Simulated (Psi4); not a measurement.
# C4H2N (3-cyano propargyl radical) at UCCSD/cc-pVDZ

What is the vertical ionisation energy of C4H2N (3-cyano propargyl radical) at UCCSD/cc-pVDZ? 

The calculation is run with Psi4 1.11.

### Step 1. The molecule

C4H2N has 7 atoms, charge 0, and is taken as a doublet. SMILES: `[CH2]C#CC#N`. Geometry: relaxed at PBE0-D4/def2-TZVP.

Bond lengths: C1–C2 1.347 Å, C2–C3 1.232 Å, C3–C4 1.352 Å, C4–N5 1.161 Å, C1–H6 1.083 Å, C1–H7 1.083 Å. Angles: C1–C2–C3 180.0°, C2–C3–C4 180.0°, C3–C4–N5 180.0°, C2–C1–H6 120.7°, C2–C1–H7 120.7°, H6–C1–H7 118.7°.

### Step 2. The energy at UCCSD/cc-pVDZ

Input file c4h2n.in:

```
memory 2.2 GB

molecule system {
  0 2
  C     -0.701580     1.011680     1.160530
  C     -0.142800     0.206020     0.236250
  C      0.367910    -0.530380    -0.608550
  C      0.928280    -1.338610    -1.535550
  N      1.409810    -2.033040    -2.332040
  H     -1.626620     0.732290     1.650610
  H     -0.235000     1.952040     1.428770
  units angstrom
  symmetry c1
  no_reorient
  no_com
}

set basis cc-pVDZ
set reference uhf
set puream true
set e_convergence 1e-09
set d_convergence 1e-08
set scf_type pk
set num_frozen_docc 5
set maxiter 100

e_tot, wfn = energy("ccsd", return_wfn=True)
```

The run is started by

```
$ psi4 c4h2n.in c4h2n.out -n 1
```

c4h2n.out:

```text
[...]
  Running in c1 symmetry.
[...]
  Nuclear repulsion =  115.365742552102560
[...]
  Multiplicity = 2
[...]
  Nalpha       = 17
  Nbeta        = 16
[...]
    Number of basis functions: 80
[...]
   @UHF iter   1:  -206.89915270173987   -1.23365e+00   4.29919e-03 DIIS/ADIIS
[...]
   @UHF iter  23:  -207.00837962017636   -1.00044e-11   7.16946e-09 DIIS
[...]
   @S^2 Observed:                1.378897035E+00
[...]
    Orbital Energies [Eh]
    ---------------------
    Alpha Occupied:
       1A    -15.613900     2A    -11.305122     3A    -11.296868
       4A    -11.290045     5A    -11.277378     6A     -1.267515
       7A     -1.119732     8A     -1.036994     9A     -0.861883
      10A     -0.690235    11A     -0.641620    12A     -0.603120
      13A     -0.576996    14A     -0.556770    15A     -0.500341
      16A     -0.432962    17A     -0.391120
    Alpha Virtual:
      18A      0.112427    19A      0.153294    20A      0.181809
      21A      0.237155    22A      0.324401    23A      0.356214
      24A      0.368460    25A      0.384921    26A      0.467636
[...]
  @UHF Final Energy:  -207.00837962017636
   => Energetics <=
    Nuclear Repulsion Energy =            115.3657425521025601
    One-Electron Energy =                -506.5719577118887855
    Two-Electron Energy =                 184.1978355396098550
    Total Energy =                       -207.0083796201763562
  UHF NO Occupations:
  HONO-2 :   15  A 1.8814491
  HONO-1 :   16  A 1.8683167
  HONO-0 :   17  A 1.0000000
  LUNO+0 :   18  A 0.1316833
  LUNO+1 :   19  A 0.1185509
[...]
 Multipole Moments:
 ------------------------------------------------------------------------------------
     Multipole            Electronic (a.u.)      Nuclear  (a.u.)        Total (a.u.)
 ------------------------------------------------------------------------------------
 L = 1.  Multiply by 2.5417464519 to convert [e a0] to [Debye]
 Dipole X            :        -20.9562267           20.2539145           -0.7023122
 Dipole Y            :         30.2178820          -29.2051315            1.0127506
 Dipole Z            :         34.6643281          -33.5026143            1.1617137
 Magnitude           :                                                    1.6936602
[...]
      * MP2 total energy                      = -207.584780321056627
[...]
      * CCSD total energy                     = -207.650006680763454
[...]
```

Run time: 70 s. Hardware: 1 thread of AMD EPYC 7R43 (Zen 3), shared host; peak memory 0.47 GiB.

### Step 3. The singlet cation

Input file run.py:

```python
import psi4

psi4.set_memory(2200000000)
psi4.set_num_threads(1)
psi4.set_output_file('run.log', False)

molecule = psi4.geometry("""
1 1
C     -1.32579405     1.91179813     2.19308386
C     -0.26985289     0.38932138     0.44644780
C      0.69524914    -1.00227294    -1.14999283
C      1.75419497    -2.52960629    -2.90176895
N      2.66415479    -3.84188880    -4.40691691
H     -3.07386631     1.38382754     3.11920084
H     -0.44408564     3.68882098     2.69998400
units bohr
symmetry c1
""")

psi4.set_options({
    'reference': 'rhf',
    'puream': True,
    'e_convergence': 1e-09,
    'd_convergence': 1e-08,
    'scf_type': 'pk',
    'num_frozen_docc': 5,
})

e, wfn = psi4.energy('ccsd/cc-pVDZ', return_wfn=True)
print('E =', round(e, 9))
for k, v in sorted(psi4.core.scalar_variables().items()):
    print(f'{k:45s} {v:18.10f}')
```

The run is started by

```
$ python run.py
```

run.log:

```text
[...]
  Running in c1 symmetry.
[...]
  Nuclear repulsion =  115.365742594997570
[...]
  Multiplicity = 1
[...]
  Nalpha       = 16
  Nbeta        = 16
[...]
    Number of basis functions: 80
[...]
   @RHF iter   1:  -206.57671729586298   -9.11212e-01   4.35163e-03 DIIS/ADIIS
[...]
   @RHF iter  16:  -206.66976015216372   -2.24532e-12   3.49150e-09 DIIS
[...]
    Orbital Energies [Eh]
    ---------------------
    Doubly Occupied:
       1A    -15.847922     2A    -11.615439     3A    -11.599963
       4A    -11.549005     5A    -11.519891     6A     -1.462027
       7A     -1.378326     8A     -1.268198     9A     -1.128928
      10A     -0.967199    11A     -0.917400    12A     -0.794208
      13A     -0.766458    14A     -0.760217    15A     -0.666454
      16A     -0.644422
[...]
  @RHF Final Energy:  -206.66976015216372
   => Energetics <=
    Nuclear Repulsion Energy =            115.3657425949975703
    One-Electron Energy =                -498.2988914627023291
    Two-Electron Energy =                 176.2633887155410264
    Total Energy =                       -206.6697601521637182
[...]
 Multipole Moments:
 ------------------------------------------------------------------------------------
     Multipole            Electronic (a.u.)      Nuclear  (a.u.)        Total (a.u.)
 ------------------------------------------------------------------------------------
 L = 1.  Multiply by 2.5417464519 to convert [e a0] to [Debye]
 Dipole X            :          1.0494065           -2.4302708           -1.3808644
 Dipole Y            :         -1.5130984            3.5042977            1.9911993
 Dipole Z            :         -1.7358906            4.0200021            2.2841115
 Magnitude           :                                                    3.3299889
[...]
      * MP2 total energy                      = -207.296873587459203
[...]
      * CCSD total energy                     = -207.319517206252613
```

Standard output:

```text
E = -207.319517206
CC D1 DIAGNOSTIC                                    0.0690252564
CC D2 DIAGNOSTIC                                    0.2042873563
CC NEW D1 DIAGNOSTIC                                0.0690252564
CC T1 DIAGNOSTIC                                    0.0231637760
CCSD CORRELATION ENERGY                            -0.6497570541
CCSD DOUBLES ENERGY                                -0.6497570541
CCSD ITERATIONS                                    21.0000000000
CCSD OPPOSITE-SPIN CORRELATION ENERGY              -0.5086798940
CCSD SAME-SPIN CORRELATION ENERGY                  -0.1410771601
CCSD SINGLES ENERGY                                 0.0000000000
CCSD TOTAL ENERGY                                -207.3195172063
CURRENT CORRELATION ENERGY                         -0.6497570541
CURRENT ENERGY                                   -207.3195172063
CURRENT REFERENCE ENERGY                         -206.6697601522
DD SOLVATION ENERGY                                 0.0000000000
HF KINETIC ENERGY                                 206.3795335371
HF POTENTIAL ENERGY                              -413.0492936892
HF TOTAL ENERGY                                  -206.6697601522
HF VIRIAL RATIO                                     2.0014062761
MP2 CORRELATION ENERGY                             -0.6271134353
MP2 DOUBLES ENERGY                                 -0.6271134353
MP2 OPPOSITE-SPIN CORRELATION ENERGY               -0.4634236230
MP2 SAME-SPIN CORRELATION ENERGY                   -0.1636898123
MP2 SINGLES ENERGY                                 -0.0000000000
MP2 TOTAL ENERGY                                 -207.2968735875
NUCLEAR REPULSION ENERGY                          115.3657425950
ONE-ELECTRON ENERGY                              -498.2988914627
PCM POLARIZATION ENERGY                             0.0000000000
PE ENERGY                                           0.0000000000
SCF ITERATION ENERGY                             -206.6697601522
SCF ITERATIONS                                     16.0000000000
SCF TOTAL ENERGY                                 -206.6697601522
TWO-ELECTRON ENERGY                               176.2633887155
```

Run time: 33 s. Hardware: 1 thread of AMD EPYC 7R43 (Zen 3), shared host; peak memory 0.44 GiB.

### Step 4. Summary of results

Level: UCCSD/cc-pVDZ, 5 core orbitals frozen.

| quantity | value |
| --- | --- |
| doublet C4H2N: total energy | -207.65001 Eh |
| doublet C4H2N: HOMO energy (Hartree–Fock orbitals) (highest over α and β) | -10.64 eV |
| doublet C4H2N: LUMO energy (Hartree–Fock orbitals) (lowest over α and β) | 1.38 eV |
| doublet C4H2N: correlation energy (5 core orbitals frozen) | -641.6 mEh |
| doublet C4H2N: ⟨S²⟩ of the reference determinant | 1.379 |
| doublet C4H2N: T1 diagnostic | 0.075 |
| singlet cation: total energy | -207.31952 Eh |
| singlet cation: HOMO energy (Hartree–Fock orbitals) | -17.54 eV |
| singlet cation: LUMO energy (Hartree–Fock orbitals) | -7.48 eV |
| singlet cation: HOMO–LUMO gap (Hartree–Fock orbitals) | 10.05 eV |
| singlet cation: correlation energy (5 core orbitals frozen) | -649.8 mEh |
| singlet cation: T1 diagnostic | 0.023 |
| vertical ionisation energy (to the singlet cation) | 8.993 eV |

What this shows: The vertical ionisation energy comes to 8.99 eV (207 kcal/mol). ⟨S²⟩ (doublet C4H2N) is 1.38 where a pure doublet has 0.75: the reference is spin-contaminated. The T1 diagnostic (doublet C4H2N) of 0.075 is above the customary mark for such species, so a single reference may not serve. The T1 diagnostic (singlet cation) of 0.023 is above the customary mark for such species, so a single reference may not serve.
